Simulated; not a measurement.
## What it costs to change the join: MnP-type NiSi (1 0 0) on Si0.875Ge0.125, ordered (0 0 1)

Periodic stacks without vacuum, MnP-type NiSi (1 0 0) on Si0.875Ge0.125, ordered (0 0 1); both interfaces of a cell carry the change. As cut, the substrate ends in Si and Si planes and the film in Si and Si planes. All cells share the in-plane lattice within 0.1 %; atoms, period and the film's lateral shift were relaxed first with the CHGNet potential, then at PBE, once from one start each, so registries can end apart. The unchanged cell is such a single relaxation too: if a lower arrangement of it exists, the changes cost more than shown. Left out: 2 cells whose period moved by more than 2.5 % (with added atoms, fell by over 1 % or rose by over 10 %) or whose in-plane lattice differs.

Plane-wave PAW runs of the program, PBE at 420 eV, without spin–orbit coupling or a Hubbard term. The stacks are run without spin polarisation. The cells are models built for this series, cut from the relaxed bulk crystals, not measured interface structures.

```
cell                                       atoms gained or lost  period at the end (Å)  total energy (eV)  energy per atom added, swapped in or removed (eV)
-----------------------------------------  --------------------  ---------------------  -----------------  -------------------------------------------------
unchanged                                                     –                  22.46        -256925.313                                                  –
3 Al on substrate sites at each interface          +6 Al, −6 Si                  22.62        -256336.086                                              -0.10
3 B on substrate sites at each interface            +6 B, −6 Si                  22.37        -254042.739                                              +0.53
3 P on substrate sites at each interface            +6 P, −6 Si                  22.42        -257646.844                                              -0.39
3 S added at each interface                                +6 S                  23.69        -262340.668                                                  ?
6 P on substrate sites at each interface          +12 P, −12 Si                  22.23        -258367.786                                              -0.34
```

References, each relaxed at the same level, per atom: Al from fcc Al, -537.505 eV; B from alpha boron, -155.914 eV; P from black phosphorus, -755.674 eV; S from S8 molecule in a box, -902.050 eV; Si from silicon, -635.810 eV. Gases are single molecules in a box, without zero-point energy.

Problem. Work out the missing value, for «3 S added at each interface», and say where it stands among the rows.

Solution. [-262340.668 − (-256925.313) − 6 × (-902.050)] / 6 = -0.51 eV, number 1 of 5 from the lowest. A positive value means that the change costs energy against the references at 0 K, at PBE.
